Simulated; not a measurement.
Reaction: C2H4ClF (SMILES C[C@@H](F)Cl) → C2H4Cl (SMILES C[CH]Cl, doublet) + F (doublet) (the C-F bond breaks)
Each species at its own B3LYP-D3(BJ)/def2-TZVP minimum.

Property: bond dissociation energy (enthalpy at 298 K, B3LYP-D3(BJ) rigid-rotor harmonic-oscillator terms), in kcal/mol. Open shells are spin-unrestricted; no spin-orbit coupling. CBS(X,Y): correlation extrapolated as X^-3, Hartree-Fock from the larger set. A bracket is a step between two methods taken in the basis named. Functionals run without relativity, which enters their misses. Double hybrids freeze cores in their MP2 part. '+ core + X2C': CCSD(T) terms for core correlation (cc-pwCVTZ, 1s frozen past Ne) and scalar relativity (cc-pVTZ-DK).

CCSD(T)/CBS(cc-pV(T+d)Z,cc-pV(Q+d)Z) + [CCSDT(Q) - CCSD(T)]/cc-pV(D+d)Z + core + X2C gives 112.7 kcal/mol.

Q: What does PBE/def2-TZVPD give here, and how do the other levels compare?

A: PBE gives 113.8 kcal/mol, 1.1 kcal/mol above it. Differences of the others: r2SCAN/def2-TZVPD -4.9; PBE0/def2-TZVPD -5.0; B2PLYP/def2-TZVPD -3.5; CCSD(T)/CBS(cc-pV(T+d)Z,cc-pV(Q+d)Z) + core + X2C -0.1 kcal/mol. Nearer than PBE: CCSD(T)/CBS(cc-pV(T+d)Z,cc-pV(Q+d)Z) + core + X2C.
